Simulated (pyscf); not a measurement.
PySCF, gas phase, ωB97X-D3(BJ)/def2-SVP geometries.

Task: Estimate the classical barrier height and the reaction energy of F–W(F)(F)(F)(F)–NH–SiH₃ + hydrogen (H₂) -> silylamine (H₂N–SiH₃) + F–WH(F)(F)(F)–F at PBE0-D3(BJ)/def2-TZVP. The step runs on the singlet surface, breaks N–W, H–H and forms H–N, H–W; take the separated reactants as zero.

Result: ΔE‡ = 33.3 kcal/mol, ΔE = +25.2 kcal/mol. ωB97M-D3(BJ)/def2-TZVP gives 37.1 kcal/mol and +23.8 kcal/mol. Zero-point energy shifts the barrier by +4.7 kcal/mol. It is a four-centre exchange, with an imaginary mode of 1210i cm⁻¹. On the product side the descent ends in an adduct with a N–W contact, 27.3 kcal/mol under the separated species and 36.9 kcal/mol under the saddle at ωB97X-D3(BJ)/def2-TZVP. What is counted as broken (N–W) persists as a longer contact in the product adduct; parting that adduct is a step of its own. At the saddle there is also a short H–W contact that neither side keeps. This is the saddle that the search found; another between the same sides may lie lower. Elements past Kr carry the def2 core potentials, without spin-orbit coupling.
